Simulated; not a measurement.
Ideal-gas functions of `F[SiH2]Cl` at 400 K and 1 bar, from a frequency run at PBE0-D4/def2-TZVP.

Molar mass 84.55 g/mol, point group Cs (symmetry number 1), electronic degeneracy 1, moments of inertia 24.79, 124.115, 142.757 u Å². Harmonic wavenumbers (cm⁻¹, unscaled): 248, 566, 640, 728, 884, 924, 966, 2273, 2286.

Use S(trans) = R[1.5 ln M + 2.5 ln T − 1.1517]; rotational temperatures θ = 24.2544 K / I; S(rot) = R[ln(√π/σ · √(T³/θAθBθC)) + 1.5]; for each mode x = 1.438777 ν̃/T, S = R[x/(eˣ − 1) − ln(1 − e⁻ˣ)] and H = RT x/(eˣ − 1); 1 cm⁻¹ = 0.0119627 kJ/mol; R = 8.31446 J/(mol·K).

Problem. By hand: the entropy, in J/(mol·K).

Solution. Translation 170.3. Rotation: θ = 0.9784, 0.1954, 0.1699 K, giving 106.2. Vibration, mode by mode: 9.53, 3.71, 3.00, 2.34, 1.50, 1.34, 1.18, 0.02, 0.02, in all 22.7. Electronic 0.0. Sum 299.2 J/(mol·K).

Problem. By hand: H − E and G − E in kJ/mol, counted from the electronic energy.

Solution. Zero-point energy ½ × 9515 × 0.0119627 = 56.9; thermal vibration 5.9; translation, rotation and pV give 4 RT = 13.3. H − E = 76.1 kJ/mol, and G − E = 76.1 − 400 × 299.2/1000 = -43.6 kJ/mol.

Vibration gives 8 % of the entropy.

Wall-clock times of runs on this molecule (5 atoms): PBE0-D4/def2-TZVP relaxation, 12 s; PBE0-D4/def2-TZVP vibrational analysis, 21 s. They ran on 2 threads of AMD EPYC 7R13. The hosts were shared, so the times are rough. The program was a development build.
